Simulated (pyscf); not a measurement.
PySCF, gas phase, ωB97X-D3(BJ)/def2-SVP geometries. Correlated levels are frozen-core, on RHF or UHF. ΔMP2 is the change of the MP2 total energy from the triple- to the quadruple-zeta basis.

SMILES: [SiH3]N=B
```xyz
7

B     -0.0328     1.7409    -2.0569
N      0.0307     1.0834    -0.9929
Si     0.1164     0.1791     0.4712
H     -0.0923     2.3628    -3.0629
H      1.2671     0.6472     1.2953
H     -1.1397     0.3535     1.2548
H      0.2983    -1.2691     0.1685
```

Q: How much does it cost (ΔH, 298 K, CCSD(T)/def2-TZVPP + ΔMP2(QZVPP)) to split HB=N–SiH₃ at its N–Si bond into HB=N• + SiH₃•?

A: N–Si to HB=N• + SiH₃•: 561.0 kJ/mol. The radicals are drawn with the spin at the cut bond; how far it spreads was not checked. HB=N• lies 64.2 kJ/mol over its isomer [B=NH]• (electronic energy, ωB97M-D3(BJ)/def2-TZVP). The CCSD(T) − MP2 part came from the unnamed code, without density fitting, on the same reference. The term symbol of open-shell HB=N• was not checked; spin-orbit terms are left out.
